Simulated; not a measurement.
`C=CC(C)Cl` + H₂ → `C=CCC` + HCl at 600 K and 1 bar (hydrogenolysis of a C–Cl bond).

Program: an electronic-structure code. Geometries: PBE0-D4/def2-TZVP. ΔE: electronic, gas phase. CCSD(T)/CBS adds triple-zeta CCSD(T) − MP2 to the extrapolated MP2 energy (def2 sets, frozen cores). This one scheme is used for every species. Each species was taken in one conformer, which may not be the lowest.

```csv
species,CCSD(T)/CBS energy (Eh),H − E (kJ/mol),S (J/(mol·K))
`C=CC(C)Cl`,-616.18658,319.5,413.4
H₂,-1.17544,43.9,150.8
`C=CCC`,-157.00673,336.3,375.4
HCl,-460.38127,35.4,207.2
```

H − E and S are ideal-gas, rigid-rotor, harmonic terms from PBE0-D4/def2-TZVP, for one conformer and one mirror image of each species. For small species the MP2-based limit differs from directly extrapolated CCSD(T) by up to some mEh (0.8 for H₂); such offsets cancel only in part. 1 Eh = 2625.50 kJ/mol, R = 8.31446 J/(mol·K).

Question: By hand: ΔE, ΔH, ΔS and ΔG.

Answer: ΔE = (-157.00673) + (-460.38127) − (-616.18658) − (-1.17544) = -0.02598 Eh = -68.2 kJ/mol. Δ(H − E) = 336.3 + 35.4 − 319.5 − 43.9 = 8.3, so ΔH = -59.9 kJ/mol. ΔS = 375.4 + 207.2 − 413.4 − 150.8 = 18.4 J/(mol·K). ΔG = -59.9 − 600 × (18.4)/1000 = -70.9 kJ/mol.

Question: By hand: the equilibrium constant, and the temperature at which ΔG would vanish if ΔH and ΔS stayed fixed.

Answer: log₁₀ K = −ΔG/(RT ln 10) = 6.2. ΔH and −TΔS have one sign here, so there is no such temperature.

ΔH outweighs TΔS. A doubt of 5 kJ/mol in ΔE shifts log₁₀ K by 0.4 here. Other conformers and mirror images would add mixing entropy, several J/(mol·K) or more a flexible species. These are equilibria of isolated gas molecules and say nothing of rates. Largest T1 diagnostic: 0.010 (customary marks: 0.02 for closed shells, 0.045 for open ones).

Wall-clock times of runs on species here (2 to 12 atoms): PBE0-D4/def2-TZVP relaxation (4 runs), 0.15 to 30 s each; PBE0-D4/def2-TZVP vibrational analysis (4 runs), 0.15 s to 2.8 min each. They ran on 2 to 4 threads of Arm Neoverse V1 (where recorded). Some hosts were shared, so the times are rough. The program was a development build.
